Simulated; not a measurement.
Input (RI-MP2/aug-cc-pV(Q+d)Z):
A basis named .json is the Basis Set Exchange file of that set.

Input:
```yaml
crystal:
  periodic: [false, false, false]
  atoms:
    - {symbol: C, position_ang: [-0.54485347, -0.18957903, -0.22701755]}
    - {symbol: S, position_ang: [-0.40849046, -0.11078193, 1.39034889]}
    - {symbol: S, position_ang: [0.61281051, 0.18187407, -1.30521731]}
basis:
  gaussian:
    orbitals: aug-cc-pV_Q+d_Z.json
    fitting: {mean_field: def2-universal-jkfit, correlation: aug-cc-pVQZ-RIFIT.json}
magnetization: {spin_polarized: true, initial_magnetization: 2}
correlation: {method: mp2, electrons: outside_noble_gas}
```

End of the output:

```
integrals: 0.26 GiB planned
331 factors; integrals over basis functions are off by at most 1.3e0 eV
556 factors; integrals over basis functions are off by at most 6.5e-1 eV
mean field: 0.77 GiB planned
mean field evaluation 1: about -22663.3696 eV, gradient 9.7e0 eV
mean field evaluation 2: about -22664.3518 eV, gradient 4.2e0 eV
mean field evaluation 4: about -22664.6454 eV, gradient 9.0e-1 eV
mean field evaluation 8: about -22664.6700 eV, gradient 3.9e-6 eV
mean field evaluation 16: about -22664.6331 eV, gradient 7.5e-1 eV
mean field evaluation 32: about -22664.6301 eV, gradient 5.9e-1 eV
mean field -22664.67002919 eV, -832.9112609076 hartree, gradient 3.9e-6 eV, S^2 2.041576; 6 other end points of the search recorded, 0 dependent functions left out
11 core orbitals not correlated
reference -22664.67002919 eV, -832.9112609076 hartree; 9, 7 occupied and 238, 240 virtual orbitals, 556 factors
second order -13.19499796 eV of doubles, -0.00000000 eV of singles
Total energy: -22677.86502714 eV, -833.3961681385 hartree
```

This is an excited triplet: at this geometry the singlet lies 1.06 eV lower at RI-MP2/CBS(aug-cc-pV(T+d)Z,aug-cc-pV(Q+d)Z)+[CCSD(T)-MP2]/aug-cc-pV(T+d)Z.
